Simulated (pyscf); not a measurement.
Structures and frequencies: ωB97X-D3(BJ)/def2-SVP in PySCF. Correlated levels are frozen-core, on RHF or UHF. ΔMP2 is the change of the MP2 total energy from the triple- to the quadruple-zeta basis.

SMILES: [C]=CC(F)F
```xyz
7

C      2.0269     0.4209    -0.4845
C      0.7705     0.1125    -0.3301
C     -0.2000     0.6265     0.7003
F     -1.2416     1.2232     0.0771
F     -0.6862    -0.4127     1.4170
H      0.4041    -0.6218    -1.0685
H      0.2599     1.3499     1.3922
```
Charge 0, spin multiplicity 1.

How much does it cost (ΔH, 298 K, CCSD(T)/def2-TZVPP + ΔMP2(QZVPP)) to split :C=CH–CH(F)–F [singlet] at its C–C bond into •C≡CH + F–CH•–F?

C–C to •C≡CH + F–CH•–F: 79.0 kcal/mol. F–CH•–F is drawn with the spin at the cut bond, •C≡CH with the spin on the former carbene carbon, since the cut leaves a second C–C π bond to form; how far the spin spreads was not checked. :C=CH–CH(F)–F [singlet] lies 42.1 kcal/mol over its isomer HC≡C–CH(F)–F (electronic energy, ωB97M-D3(BJ)/def2-TZVP). The CCSD(T) − MP2 part came from the unnamed code, without density fitting, on the same reference. An open-shell T1 diagnostic exceeds 0.045. A UHF reference is spin-contaminated (<S²> up to 1.15), which harms MP2 most. C₂H has a Π state close over its Σ ground state, and the state reached was not checked.
